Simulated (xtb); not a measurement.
# One shape, several levels: C2H6NPS (SMILES CN(P)C=S)

We compute a comparison of 3 runs (GFN-FF, GFN0-xTB, GFN1-xTB) of C2H6NPS. 

The calculation is run with xtb 6.7.1.

4 further runs of the same task are left out: 1 for a known fault of the program, 3 set aside as unsound or not needed.

### Step 1. Starting point

The species is C2H6NPS (11 atoms), meant as a singlet with charge 0. SMILES: `CN(P)C=S`. Geometry: optimised at GFN2-xTB. This is one conformer, not always the lowest.

Bond lengths: C1–N2 1.451 Å, N2–P3 1.729 Å, N2–C4 1.347 Å, C4–S5 1.624 Å, C1–H6 1.092 Å, C1–H7 1.088 Å, C1–H8 1.092 Å, P3–H9 1.404 Å, P3–H10 1.404 Å, C4–H11 1.088 Å. Some angles: C1–N2–P3 122.1°, C1–N2–C4 118.3°, P3–N2–C4 119.6°, N2–C4–S5 124.6°, N2–C1–H6 109.7°, N2–C1–H7 109.7°, N2–C1–H8 109.8°, N2–P3–H9 95.8°, N2–P3–H10 95.8°, N2–C4–H11 113.9°.

### Step 2. Energy and forces at GFN-FF (run 1)

mol.xyz reads:

```xyz
11

C     -0.32118     0.87839     0.65215
N      0.03185    -0.22225    -0.22429
P      1.39975    -1.23585     0.07917
C     -0.74445    -0.45569    -1.30026
S     -2.05949     0.41148    -1.69481
H     -0.32925     1.81178     0.08626
H      0.39924     0.94600     1.46463
H     -1.32251     0.72128     1.05720
H      1.13562    -1.42617     1.44482
H      2.29076    -0.18898     0.36234
H     -0.41505    -1.29720    -1.90660
```

The run is started by

```bash
$ xtb mol.xyz --gff --grad -P 1 > out.txt 2> xtb.err
```

Output:

```text
* xtb version 6.7.1
[...]
         ::                     SUMMARY                     ::
         :::::::::::::::::::::::::::::::::::::::::::::::::::::
         :: total energy              -1.503063078868 Eh    ::
         :: gradient norm              0.039465814776 Eh/a0 ::
         ::.................................................::
         :: bond energy               -1.569414817725 Eh    ::
         :: angle energy               0.009034664406 Eh    ::
         :: torsion energy             0.001624900614 Eh    ::
         :: repulsion energy           0.075216015427 Eh    ::
         :: electrostat energy        -0.012263359681 Eh    ::
         :: dispersion energy         -0.006492140792 Eh    ::
         :: HB energy                 -0.000034553759 Eh    ::
         :: XB energy                  0.000000000000 Eh    ::
         :: bonded atm energy         -0.000733787358 Eh    ::
         :: external energy            0.000000000000 Eh    ::
         :: add. restraining           0.000000000000 Eh    ::
         :: total charge               0.000000000000 e     ::
[...]
molecular dipole:
                 x           y           z       tot (Debye)
 q only:        0.515      -0.096       0.435       1.732
           -------------------------------------------------
          | TOTAL ENERGY               -1.503063078868 Eh   |
          | GRADIENT NORM               0.039465814776 Eh/α |
           -------------------------------------------------
########################################################################
[WARNING] Runtime exception occurred
-1- gfnff_setup: Could not read topology file.
########################################################################
[...]
```

Standard error:

```text
normal termination of xtb
```

Wall time 0.017 s (1 thread of AMD EPYC 9R45 (Zen 5), shared host).

### Step 3. Energy and forces at GFN0-xTB (run 2)

detailed.inp reads:

```
$chrg 0
$spin 0
$end
```

coord reads:

```
$coord
     -0.606936567529      1.659916530610      1.232392451079  c
      0.060182107891     -0.419985962020     -0.423844782766  n
      2.645147922397     -2.335412361940      0.149602058382  p
     -1.406799054573     -0.861129297731     -2.457137180532  c
     -3.891879615310      0.777592064666     -3.202730512729  s
     -0.622184767629      3.423767998074      0.163003996058  h
      0.754461816900      1.787684693348      2.767743904732  h
     -2.499189255983      1.363023548896      1.997814679502  h
      2.146007002195     -2.695068817431      2.730317878834  h
      4.328912796700     -0.357118553306      0.684717694819  h
     -0.784325158848     -2.451362177495     -3.602951829211  h
$end
```

The run is started by

```bash
$ xtb --input detailed.inp --grad --gfn 0 -- coord | tee xtb.out
```

Output (excerpt; [...] marks lines left out):

```text
* xtb version 6.7.1
[...]
          :  # basis functions                  44          :
[...]
          :  # electrons                        30          :
[...]
 Zeroth order Hamiltonian       ...        0 min,  0.000 sec ( 13.954%)
[...]
         ::                     SUMMARY                     ::
         :::::::::::::::::::::::::::::::::::::::::::::::::::::
         :: total energy             -16.209883495867 Eh    ::
         :: gradient norm              0.032991412546 Eh/a0 ::
         :: HOMO-LUMO gap              3.078612554175 eV    ::
         ::.................................................::
         :: H0 energy                -16.305037649685 Eh    ::
         :: repulsion energy           0.166330079136 Eh    ::
         :: electrostat energy        -0.043439865280 Eh    ::
         :: -> Gsolv                   0.000000000000 Eh    ::
         ::    -> Gsasa                0.000000000000 Eh    ::
         ::    -> Gshift               0.000000000000 Eh    ::
         :: dispersion energy         -0.003573539276 Eh    ::
         :: short-range corr.         -0.024162520761 Eh    ::
         :: add. restraining           0.000000000000 Eh    ::
         :: total charge              -0.000000000000 e     ::
         :::::::::::::::::::::::::::::::::::::::::::::::::::::
[...]
        15        2.0000           -0.4025452             -10.9538 (HOMO)
        16                         -0.2894083              -7.8752 (LUMO)
[...]
          | TOTAL ENERGY              -16.209883495867 Eh   |
          | GRADIENT NORM               0.032991412546 Eh/α |
          | HOMO-LUMO GAP               3.078612554175 eV   |
           -------------------------------------------------
[...]
```

Standard error:

```text
normal termination of xtb
```

It took 0.021 s on 1 thread of AMD EPYC 9R45 (Zen 5), shared host.

### Step 4. Energy and gradient at GFN1-xTB (run 3)

.CHRG reads:

```
0
```

.UHF reads:

```
0
```

mol.xyz reads:

```xyz
11

C     -0.32117700     0.87839000     0.65215400
N      0.03184700    -0.22224700    -0.22428900
P      1.39975200    -1.23584700     0.07916600
C     -0.74444600    -0.45569000    -1.30026100
S     -2.05949400     0.41148400    -1.69481200
H     -0.32924600     1.81178000     0.08625800
H      0.39924400     0.94600200     1.46462700
H     -1.32251400     0.72128100     1.05719800
H      1.13561800    -1.42616900     1.44482200
H      2.29076200    -0.18897900     0.36233700
H     -0.41504700    -1.29720500    -1.90660000
```

The run is started by

```bash
$ xtb mol.xyz --grad --gfn 1 --json | tee run.log
```

Output:

```text
* xtb version 6.7.1
[...]
          :  # basis functions                  44          :
[...]
          :  # electrons                        30          :
[...]
          :  Hamiltonian                  GFN1-xTB          :
[...]
          :  net charge                          0          :
          :  unpaired electrons                  0          :
[...]
   *** convergence criteria satisfied after 11 iterations ***
[...]
         ::                     SUMMARY                     ::
         :::::::::::::::::::::::::::::::::::::::::::::::::::::
         :: total energy             -16.947328213646 Eh    ::
         :: gradient norm              0.024336790904 Eh/a0 ::
         :: HOMO-LUMO gap              2.677850582176 eV    ::
         ::.................................................::
         :: SCC energy               -17.094922912669 Eh    ::
         :: -> electrostatic           0.020331961396 Eh    ::
         :: repulsion energy           0.152392753087 Eh    ::
         :: dispersion energy         -0.004798054063 Eh    ::
         :: halogen bond corr.         0.000000000000 Eh    ::
         :: add. restraining           0.000000000000 Eh    ::
         :: total charge               0.000000000000 e     ::
         :::::::::::::::::::::::::::::::::::::::::::::::::::::
[...]
        15        2.0000           -0.3621205              -9.8538 (HOMO)
        16                         -0.2637113              -7.1760 (LUMO)
[...]
     #   Z sym  total        # sym  WBO       # sym  WBO       # sym  WBO
 ---------------------------------------------------------------------------
     1   6 C    3.958 --     7 H    0.988     8 H    0.979     6 H    0.978
                             2 N    0.949
     2   7 N    3.456 --     4 C    1.223     3 P    1.099     1 C    0.949
                             5 S    0.172
     3  15 P    3.209 --     2 N    1.099    10 H    0.983     9 H    0.983
     4   6 C    3.948 --     5 S    1.685     2 N    1.223    11 H    0.968
     5  16 S    2.004 --     4 C    1.685     2 N    0.172
     6   1 H    1.023 --     1 C    0.978
     7   1 H    1.009 --     1 C    0.988
     8   1 H    1.022 --     1 C    0.979
     9   1 H    1.007 --     3 P    0.983
    10   1 H    1.007 --     3 P    0.983
    11   1 H    1.019 --     4 C    0.968
[...]
          | TOTAL ENERGY              -16.947328213646 Eh   |
          | GRADIENT NORM               0.024336790904 Eh/α |
          | HOMO-LUMO GAP               2.677850582176 eV   |
           -------------------------------------------------
[...]
```

Standard error:

```text
normal termination of xtb
```

Run time: 0.025 s. Hardware: 1 thread of AMD EPYC 9R45 (Zen 5), shared host.

### Step 5. Overview of the runs

```csv
run,level,energy (Eh),dipole moment (D),dispersion energy (kJ/mol),largest force (eV/Å),wall time
1,GFN-FF,-1.503063,1.73,-17.05,1.277,0.017 s
2,GFN0-xTB,-16.209883,7.09,-9.38,1.148,0.021 s
3,GFN1-xTB,-16.947328,3.97,-12.60,0.730,0.025 s
```

### Step 6. What came out

```
                       quantity          value
            run 3: total energy   -16.94733 Eh
           run 3: dipole moment         3.97 D
             run 3: HOMO energy       -9.85 eV
             run 3: LUMO energy       -7.18 eV
           run 3: HOMO–LUMO gap        2.68 eV
       run 3: dispersion energy  -12.60 kJ/mol
run 3: largest force on an atom     0.730 eV/Å
```

In words: The dipole moment (its size) runs from 1.73 D (GFN-FF) to 7.09 D (GFN0-xTB). Force-field and semi-empirical energies have zeros of their own, so their totals don't compare. All runs together took 0.063 s, the longest 0.025 s.
